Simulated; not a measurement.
The input, for the program:

```yaml
crystal:
  periodic: [false, false, false]
  atoms:
    - {symbol: W, position_ang: [0.000000, 0.000000, 0.000000]}
    - {symbol: F, position_ang: [0.000000, 0.000000, 1.838237]}
basis:
  gaussian: {orbitals: def2-SVP}
total_charge: 1
magnetization: {spin_polarized: true, initial_magnetization: 4}
hamiltonian: {xc: {name: wB97M-V}}
output: {orbitals: {seedname: orbitals}}
```

```sh
$ dft run in.yaml --threads 1 --pin off --events-out ev --progress --plain --max-ram 2393MiB
```

**Question.** Roughly how long does this take on 1 thread of Arm Neoverse V2, shared host, and how much host memory?

**Answer.** 26 s wall and 0.23 GiB.

```
  # Of w^i u^j: cxij and so on, Table III.
  gx(w, u) = 1 - cx + cx01*u + cx10*w
  gss(w, u) = css00 + css04*u^4 + css10*w + css20*w^2 + css43*w^4*u^3
  gos(w, u) = cos00 + cos10*w + (cos20 + cos21*u)*w^2 + (cos60 + cos61*u)*w^6
      + integral(e_c_pw_mod_opposite_spin*gos(b97_w_opposite, b97_u_opposite)) + vv10(b, c)
443 factors; integrals over basis functions are off by at most 1.0e-3 eV
97 factors; integrals over basis functions are off by at most 9.1e-4 eV
mean field evaluation 1: about -4514.8916 eV, gradient 5.5e1 eV
mean field evaluation 2: about -4415.7823 eV, gradient 1.7e2 eV
mean field evaluation 4: about -4525.6959 eV, gradient 1.8e0 eV
mean field evaluation 8: about -4525.7662 eV, gradient 2.8e-1 eV
mean field evaluation 16: about -4525.7700 eV, gradient 1.2e-3 eV
mean field evaluation 32: about -4525.7923 eV, gradient 4.9e-1 eV
mean field evaluation 64: about -4526.1172 eV, gradient 3.7e0 eV
mean field -4526.59195920 eV, -166.3491862663 hartree, gradient 1.0e-5 eV, S^2 6.008406; 7 other end points of the search recorded, 0 dependent functions left out
reference -4526.59200753 eV, -166.3491880425 hartree; 13, 9 occupied and 33, 37 virtual orbitals, 443 factors
Total energy: -4526.59200753 eV, -166.3491880425 hartree
```
